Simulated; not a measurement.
## Molecular dynamics of C$_{2}$H$_{7}$B

The input (input.yaml):

```yaml
crystal:
  periodic: [false, false, false]
  atoms:
    - { symbol: B, position_ang: [0.000111, -0.085577, -0.058816] }
    - { symbol: H, position_ang: [-0.002126, -0.267833, 1.135305] }
    - { symbol: C, position_ang: [1.39049, 0.081391, -0.787903] }
    - { symbol: H, position_ang: [1.786306, -0.934975, -0.92803] }
    - { symbol: H, position_ang: [1.327904, 0.540208, -1.776753] }
    - { symbol: H, position_ang: [2.130429, 0.613096, -0.185725] }
    - { symbol: C, position_ang: [-1.389055, -0.02974, -0.8073] }
    - { symbol: H, position_ang: [-2.117561, -0.738655, -0.406934] }
    - { symbol: H, position_ang: [-1.803262, 0.970627, -0.614633] }
    - { symbol: H, position_ang: [-1.323236, -0.148642, -1.890711] }
basis:
  gaussian: { orbitals: def2-SVP }
hamiltonian:
  xc: hf
md:
  timestep: 0.5
  n_steps: 250
  ensemble: nve
  temperature: 500.0
  initial_velocities: maxwell_boltzmann
  seed: 606760
  masses: [{ species: H, mass: 3.016 }]
```

Run as:

```bash
$ dft run input.yaml --threads 1 --pin off --max-ram 2048MiB --backend cpu --events-out ev --progress --plain --runs-dir out
```

It starts from a relaxed structure.

Output, in part (one step line in 3, the closing report, with atoms numbered from 0):

```
md step     0: t =     0.00 fs  T =   500.0 K  F+E_penalty+E_count = -2841.45693112 eV  E_kin = 0.517040 eV  conserved = -2840.93989113 eV  (23 SCF iters)
md step     3: t =     1.50 fs  T =   445.3 K  F+E_penalty+E_count = -2841.40003797 eV  E_kin = 0.460513 eV  conserved = -2840.93952521 eV  (22 SCF iters)
md step     6: t =     3.00 fs  T =   332.1 K  F+E_penalty+E_count = -2841.28212313 eV  E_kin = 0.343446 eV  conserved = -2840.93867684 eV  (22 SCF iters)
md step     9: t =     4.50 fs  T =   263.8 K  F+E_penalty+E_count = -2841.21122769 eV  E_kin = 0.272785 eV  conserved = -2840.93844268 eV  (22 SCF iters)
md step    12: t =     6.00 fs  T =   270.1 K  F+E_penalty+E_count = -2841.21835054 eV  E_kin = 0.279341 eV  conserved = -2840.93900925 eV  (22 SCF iters)
md step    15: t =     7.50 fs  T =   284.9 K  F+E_penalty+E_count = -2841.23402619 eV  E_kin = 0.294628 eV  conserved = -2840.93939817 eV  (22 SCF iters)
md step    18: t =     9.00 fs  T =   256.3 K  F+E_penalty+E_count = -2841.20419513 eV  E_kin = 0.264993 eV  conserved = -2840.93920245 eV  (22 SCF iters)
md step    21: t =    10.50 fs  T =   203.3 K  F+E_penalty+E_count = -2841.14901126 eV  E_kin = 0.210215 eV  conserved = -2840.93879581 eV  (22 SCF iters)
md step    24: t =    12.00 fs  T =   176.1 K  F+E_penalty+E_count = -2841.12072765 eV  E_kin = 0.182142 eV  conserved = -2840.93858558 eV  (22 SCF iters)
md step    27: t =    13.50 fs  T =   202.2 K  F+E_penalty+E_count = -2841.14781693 eV  E_kin = 0.209100 eV  conserved = -2840.93871710 eV  (22 SCF iters)
md step    30: t =    15.00 fs  T =   264.1 K  F+E_penalty+E_count = -2841.21226003 eV  E_kin = 0.273148 eV  conserved = -2840.93911192 eV  (22 SCF iters)
md step    33: t =    16.50 fs  T =   310.8 K  F+E_penalty+E_count = -2841.26088247 eV  E_kin = 0.321393 eV  conserved = -2840.93948992 eV  (22 SCF iters)
md step    36: t =    18.00 fs  T =   297.0 K  F+E_penalty+E_count = -2841.24654995 eV  E_kin = 0.307129 eV  conserved = -2840.93942120 eV  (22 SCF iters)
md step    39: t =    19.50 fs  T =   236.7 K  F+E_penalty+E_count = -2841.18360855 eV  E_kin = 0.244789 eV  conserved = -2840.93881988 eV  (22 SCF iters)
md step    42: t =    21.00 fs  T =   205.1 K  F+E_penalty+E_count = -2841.15054019 eV  E_kin = 0.212091 eV  conserved = -2840.93844958 eV  (22 SCF iters)
md step    45: t =    22.50 fs  T =   246.4 K  F+E_penalty+E_count = -2841.19361001 eV  E_kin = 0.254762 eV  conserved = -2840.93884841 eV  (22 SCF iters)
md step    48: t =    24.00 fs  T =   314.0 K  F+E_penalty+E_count = -2841.26404859 eV  E_kin = 0.324700 eV  conserved = -2840.93934879 eV  (22 SCF iters)
md step    51: t =    25.50 fs  T =   344.1 K  F+E_penalty+E_count = -2841.29521833 eV  E_kin = 0.355850 eV  conserved = -2840.93936879 eV  (22 SCF iters)
md step    54: t =    27.00 fs  T =   328.7 K  F+E_penalty+E_count = -2841.27898986 eV  E_kin = 0.339892 eV  conserved = -2840.93909765 eV  (22 SCF iters)
md step    57: t =    28.50 fs  T =   300.1 K  F+E_penalty+E_count = -2841.24924835 eV  E_kin = 0.310378 eV  conserved = -2840.93887066 eV  (22 SCF iters)
md step    60: t =    30.00 fs  T =   289.1 K  F+E_penalty+E_count = -2841.23775393 eV  E_kin = 0.298938 eV  conserved = -2840.93881642 eV  (22 SCF iters)
md step    63: t =    31.50 fs  T =   303.5 K  F+E_penalty+E_count = -2841.25281829 eV  E_kin = 0.313868 eV  conserved = -2840.93894993 eV  (22 SCF iters)
md step    66: t =    33.00 fs  T =   326.0 K  F+E_penalty+E_count = -2841.27626870 eV  E_kin = 0.337060 eV  conserved = -2840.93920841 eV  (22 SCF iters)
md step    69: t =    34.50 fs  T =   324.6 K  F+E_penalty+E_count = -2841.27499197 eV  E_kin = 0.335650 eV  conserved = -2840.93934207 eV  (24 SCF iters)
md step    72: t =    36.00 fs  T =   286.5 K  F+E_penalty+E_count = -2841.23532540 eV  E_kin = 0.296233 eV  conserved = -2840.93909196 eV  (22 SCF iters)
md step    75: t =    37.50 fs  T =   244.1 K  F+E_penalty+E_count = -2841.19116253 eV  E_kin = 0.252406 eV  conserved = -2840.93875672 eV  (22 SCF iters)
md step    78: t =    39.00 fs  T =   236.4 K  F+E_penalty+E_count = -2841.18339524 eV  E_kin = 0.244495 eV  conserved = -2840.93889985 eV  (22 SCF iters)
md step    81: t =    40.50 fs  T =   247.3 K  F+E_penalty+E_count = -2841.19498425 eV  E_kin = 0.255724 eV  conserved = -2840.93926058 eV  (21 SCF iters)
md step    84: t =    42.00 fs  T =   234.0 K  F+E_penalty+E_count = -2841.18126082 eV  E_kin = 0.242013 eV  conserved = -2840.93924794 eV  (22 SCF iters)
md step    87: t =    43.50 fs  T =   195.5 K  F+E_penalty+E_count = -2841.14110700 eV  E_kin = 0.202167 eV  conserved = -2840.93894032 eV  (22 SCF iters)
md step    90: t =    45.00 fs  T =   167.9 K  F+E_penalty+E_count = -2841.11238439 eV  E_kin = 0.173663 eV  conserved = -2840.93872140 eV  (22 SCF iters)
md step    93: t =    46.50 fs  T =   179.9 K  F+E_penalty+E_count = -2841.12474736 eV  E_kin = 0.186033 eV  conserved = -2840.93871393 eV  (22 SCF iters)
md step    96: t =    48.00 fs  T =   232.6 K  F+E_penalty+E_count = -2841.17941396 eV  E_kin = 0.240533 eV  conserved = -2840.93888062 eV  (22 SCF iters)
md step    99: t =    49.50 fs  T =   303.3 K  F+E_penalty+E_count = -2841.25273204 eV  E_kin = 0.313588 eV  conserved = -2840.93914394 eV  (22 SCF iters)
md step   102: t =    51.00 fs  T =   357.9 K  F+E_penalty+E_count = -2841.30936216 eV  E_kin = 0.370060 eV  conserved = -2840.93930204 eV  (22 SCF iters)
md step   105: t =    52.50 fs  T =   377.3 K  F+E_penalty+E_count = -2841.32936402 eV  E_kin = 0.390170 eV  conserved = -2840.93919356 eV  (22 SCF iters)
md step   108: t =    54.00 fs  T =   374.1 K  F+E_penalty+E_count = -2841.32587877 eV  E_kin = 0.386849 eV  conserved = -2840.93903002 eV  (22 SCF iters)
md step   111: t =    55.50 fs  T =   366.5 K  F+E_penalty+E_count = -2841.31813639 eV  E_kin = 0.379033 eV  conserved = -2840.93910378 eV  (22 SCF iters)
md step   114: t =    57.00 fs  T =   347.0 K  F+E_penalty+E_count = -2841.29800579 eV  E_kin = 0.358787 eV  conserved = -2840.93921915 eV  (22 SCF iters)
md step   117: t =    58.50 fs  T =   303.2 K  F+E_penalty+E_count = -2841.25261871 eV  E_kin = 0.313536 eV  conserved = -2840.93908315 eV  (28 SCF iters)
md step   120: t =    60.00 fs  T =   251.2 K  F+E_penalty+E_count = -2841.19863844 eV  E_kin = 0.259774 eV  conserved = -2840.93886426 eV  (22 SCF iters)
md step   123: t =    61.50 fs  T =   217.2 K  F+E_penalty+E_count = -2841.16343458 eV  E_kin = 0.224602 eV  conserved = -2840.93883285 eV  (22 SCF iters)
md step   126: t =    63.00 fs  T =   206.8 K  F+E_penalty+E_count = -2841.15271903 eV  E_kin = 0.213821 eV  conserved = -2840.93889768 eV  (22 SCF iters)
md step   129: t =    64.50 fs  T =   212.2 K  F+E_penalty+E_count = -2841.15839016 eV  E_kin = 0.219467 eV  conserved = -2840.93892272 eV  (22 SCF iters)
md step   132: t =    66.00 fs  T =   228.3 K  F+E_penalty+E_count = -2841.17501605 eV  E_kin = 0.236050 eV  conserved = -2840.93896628 eV  (22 SCF iters)
md step   135: t =    67.50 fs  T =   248.2 K  F+E_penalty+E_count = -2841.19565957 eV  E_kin = 0.256610 eV  conserved = -2840.93904960 eV  (22 SCF iters)
md step   138: t =    69.00 fs  T =   262.2 K  F+E_penalty+E_count = -2841.21017621 eV  E_kin = 0.271102 eV  conserved = -2840.93907449 eV  (22 SCF iters)
md step   141: t =    70.50 fs  T =   267.7 K  F+E_penalty+E_count = -2841.21583548 eV  E_kin = 0.276802 eV  conserved = -2840.93903351 eV  (22 SCF iters)
md step   144: t =    72.00 fs  T =   269.2 K  F+E_penalty+E_count = -2841.21739788 eV  E_kin = 0.278349 eV  conserved = -2840.93904934 eV  (22 SCF iters)
md step   147: t =    73.50 fs  T =   265.3 K  F+E_penalty+E_count = -2841.21345510 eV  E_kin = 0.274343 eV  conserved = -2840.93911186 eV  (22 SCF iters)
md step   150: t =    75.00 fs  T =   250.9 K  F+E_penalty+E_count = -2841.19855031 eV  E_kin = 0.259501 eV  conserved = -2840.93904945 eV  (22 SCF iters)
md step   153: t =    76.50 fs  T =   235.8 K  F+E_penalty+E_count = -2841.18275509 eV  E_kin = 0.243881 eV  conserved = -2840.93887395 eV  (22 SCF iters)
md step   156: t =    78.00 fs  T =   240.4 K  F+E_penalty+E_count = -2841.18746372 eV  E_kin = 0.248578 eV  conserved = -2840.93888606 eV  (22 SCF iters)
md step   159: t =    79.50 fs  T =   262.7 K  F+E_penalty+E_count = -2841.21069673 eV  E_kin = 0.271614 eV  conserved = -2840.93908313 eV  (22 SCF iters)
md step   162: t =    81.00 fs  T =   278.9 K  F+E_penalty+E_count = -2841.22754951 eV  E_kin = 0.288398 eV  conserved = -2840.93915144 eV  (22 SCF iters)
md step   165: t =    82.50 fs  T =   278.7 K  F+E_penalty+E_count = -2841.22721273 eV  E_kin = 0.288168 eV  conserved = -2840.93904502 eV  (22 SCF iters)
md step   168: t =    84.00 fs  T =   273.8 K  F+E_penalty+E_count = -2841.22201215 eV  E_kin = 0.283095 eV  conserved = -2840.93891682 eV  (22 SCF iters)
md step   171: t =    85.50 fs  T =   280.8 K  F+E_penalty+E_count = -2841.22919782 eV  E_kin = 0.290327 eV  conserved = -2840.93887069 eV  (22 SCF iters)
md step   174: t =    87.00 fs  T =   305.8 K  F+E_penalty+E_count = -2841.25513621 eV  E_kin = 0.316173 eV  conserved = -2840.93896274 eV  (22 SCF iters)
md step   177: t =    88.50 fs  T =   336.5 K  F+E_penalty+E_count = -2841.28713356 eV  E_kin = 0.347961 eV  conserved = -2840.93917251 eV  (21 SCF iters)
md step   180: t =    90.00 fs  T =   346.6 K  F+E_penalty+E_count = -2841.29776481 eV  E_kin = 0.358430 eV  conserved = -2840.93933442 eV  (22 SCF iters)
md step   183: t =    91.50 fs  T =   318.1 K  F+E_penalty+E_count = -2841.26811998 eV  E_kin = 0.328891 eV  conserved = -2840.93922917 eV  (22 SCF iters)
md step   186: t =    93.00 fs  T =   267.5 K  F+E_penalty+E_count = -2841.21551605 eV  E_kin = 0.276648 eV  conserved = -2840.93886816 eV  (22 SCF iters)
md step   189: t =    94.50 fs  T =   239.6 K  F+E_penalty+E_count = -2841.18648377 eV  E_kin = 0.247740 eV  conserved = -2840.93874375 eV  (22 SCF iters)
md step   192: t =    96.00 fs  T =   248.5 K  F+E_penalty+E_count = -2841.19605953 eV  E_kin = 0.257000 eV  conserved = -2840.93905995 eV  (22 SCF iters)
md step   195: t =    97.50 fs  T =   258.0 K  F+E_penalty+E_count = -2841.20600221 eV  E_kin = 0.266751 eV  conserved = -2840.93925118 eV  (22 SCF iters)
md step   198: t =    99.00 fs  T =   242.7 K  F+E_penalty+E_count = -2841.19003041 eV  E_kin = 0.250964 eV  conserved = -2840.93906599 eV  (22 SCF iters)
md step   201: t =   100.50 fs  T =   222.4 K  F+E_penalty+E_count = -2841.16881724 eV  E_kin = 0.230027 eV  conserved = -2840.93878995 eV  (22 SCF iters)
md step   204: t =   102.00 fs  T =   231.1 K  F+E_penalty+E_count = -2841.17769581 eV  E_kin = 0.239001 eV  conserved = -2840.93869510 eV  (22 SCF iters)
md step   207: t =   103.50 fs  T =   280.5 K  F+E_penalty+E_count = -2841.22893686 eV  E_kin = 0.290073 eV  conserved = -2840.93886347 eV  (22 SCF iters)
md step   210: t =   105.00 fs  T =   348.2 K  F+E_penalty+E_count = -2841.29923217 eV  E_kin = 0.360044 eV  conserved = -2840.93918786 eV  (22 SCF iters)
md step   213: t =   106.50 fs  T =   391.6 K  F+E_penalty+E_count = -2841.34438781 eV  E_kin = 0.404937 eV  conserved = -2840.93945091 eV  (24 SCF iters)
md step   216: t =   108.00 fs  T =   378.1 K  F+E_penalty+E_count = -2841.33037536 eV  E_kin = 0.390958 eV  conserved = -2840.93941729 eV  (22 SCF iters)
md step   219: t =   109.50 fs  T =   316.3 K  F+E_penalty+E_count = -2841.26605552 eV  E_kin = 0.327078 eV  conserved = -2840.93897736 eV  (22 SCF iters)
md step   222: t =   111.00 fs  T =   263.3 K  F+E_penalty+E_count = -2841.21086037 eV  E_kin = 0.272264 eV  conserved = -2840.93859589 eV  (22 SCF iters)
md step   225: t =   112.50 fs  T =   264.4 K  F+E_penalty+E_count = -2841.21229036 eV  E_kin = 0.273451 eV  conserved = -2840.93883910 eV  (22 SCF iters)
md step   228: t =   114.00 fs  T =   291.7 K  F+E_penalty+E_count = -2841.24093006 eV  E_kin = 0.301661 eV  conserved = -2840.93926929 eV  (22 SCF iters)
md step   231: t =   115.50 fs  T =   291.8 K  F+E_penalty+E_count = -2841.24102533 eV  E_kin = 0.301743 eV  conserved = -2840.93928209 eV  (22 SCF iters)
md step   234: t =   117.00 fs  T =   258.7 K  F+E_penalty+E_count = -2841.20652180 eV  E_kin = 0.267538 eV  conserved = -2840.93898371 eV  (22 SCF iters)
md step   237: t =   118.50 fs  T =   227.7 K  F+E_penalty+E_count = -2841.17421969 eV  E_kin = 0.235482 eV  conserved = -2840.93873794 eV  (22 SCF iters)
md step   240: t =   120.00 fs  T =   230.3 K  F+E_penalty+E_count = -2841.17690176 eV  E_kin = 0.238165 eV  conserved = -2840.93873682 eV  (22 SCF iters)
md step   243: t =   121.50 fs  T =   267.2 K  F+E_penalty+E_count = -2841.21526136 eV  E_kin = 0.276311 eV  conserved = -2840.93895048 eV  (22 SCF iters)
md step   246: t =   123.00 fs  T =   310.4 K  F+E_penalty+E_count = -2841.26018278 eV  E_kin = 0.320935 eV  conserved = -2840.93924807 eV  (22 SCF iters)
md step   249: t =   124.50 fs  T =   321.7 K  F+E_penalty+E_count = -2841.27212172 eV  E_kin = 0.332704 eV  conserved = -2840.93941748 eV  (22 SCF iters)
md step   250: t =   125.00 fs  T =   314.1 K  F+E_penalty+E_count = -2841.26420866 eV  E_kin = 0.324819 eV  conserved = -2840.93938943 eV  (28 SCF iters)
Total energy: -2841.26420866 eV, -104.4145337904 hartree
Atom 0 at    -0.039054     0.087906    -0.064494 Å, force     1.194384     0.645915    -0.652305 eV/Å
Atom 1 at    -0.042369     0.437953     1.067853 Å, force    -0.122828     0.001330     0.625385 eV/Å
Atom 2 at     1.448490     0.077219    -0.772809 Å, force    -0.764340    -0.217602     0.365552 eV/Å
Atom 3 at     1.417121    -0.282148    -1.784261 Å, force    -0.075767    -0.344861    -0.714797 eV/Å
Atom 4 at     1.891961     1.075509    -0.845765 Å, force    -0.323895     0.243807     0.280579 eV/Å
Atom 5 at     2.221578    -0.513951    -0.258263 Å, force    -0.451588     0.016624     0.219700 eV/Å
Atom 6 at    -1.432276    -0.168412    -0.784234 Å, force     0.801855    -0.958003    -1.231547 eV/Å
Atom 7 at    -2.136176    -0.708894    -0.181608 Å, force    -0.367208    -0.341475     0.706201 eV/Å
Atom 8 at    -1.956639     0.731081    -1.081512 Å, force     0.104837     0.654303     0.057820 eV/Å
Atom 9 at    -1.315502    -0.758657    -1.715547 Å, force     0.004552     0.299962     0.343410 eV/Å
Dipole moment:    -0.033294    -0.020623    -0.066533 e Å
```

The run went to its last step. The conserved energy stayed within 0.15 meV per atom of its start (net change 0.05 meV per atom), so the integration is sound. Over the second half the temperature averaged 0.55 of the 500 K drawn at the start: a run that starts near a minimum puts about half its kinetic energy into the potential. A run of 0.12 ps of so small a system gives no equilibrium averages.

The same pairs are bonded in the first frame and the last. Pairs count as bonded within 1.25 times the sum of covalent radii (0.12 Å more for H–H).

Last frame:

```xyz
10
Properties=species:S:1:pos:R:3
B -0.039 0.088 -0.065
H -0.042 0.438 1.068
C 1.448 0.077 -0.773
H 1.417 -0.282 -1.784
H 1.892 1.075 -0.846
H 2.222 -0.514 -0.258
C -1.432 -0.168 -0.784
H -2.136 -0.709 -0.182
H -1.957 0.731 -1.081
H -1.315 -0.759 -1.716
```

Time of the run: 3.9 min on 1 thread of Arm Neoverse V1, with other jobs on the host, peak memory 0.14 GiB.
